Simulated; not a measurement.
Lewis adducts of B(Cl)3. Isolated molecules, 0 K electronic values unless said otherwise. One relaxed conformer stands for each flexible species; it need not be the lowest. Strings in code marks are SMILES.

Quantity: electronic binding energy of the ligand (relaxed singlet parts, no counterpoise or zero-point term), in eV.

A: N(CH3)3: [B(Cl)3(N(CH3)3)]
B: NH3: [B(Cl)3(NH3)]
C: O(CH3)2: [B(Cl)3(O(CH3)2)]
D: CH3OH: [B(Cl)3(CH3OH)]
E: CH3CN: [B(Cl)3(CH3CN)]

**Question.** Put the candidates in order of electronic binding energy of the ligand (relaxed singlet parts, no counterpoise or zero-point term), lowest first, for frozen-core CCSD(T)/cc-pVTZ // B3LYP-D3(BJ)/def2-SVP.

**Answer.** E (0.316 eV), D (0.62 eV), C (0.66 eV), B (1.18 eV), A (1.54 eV)
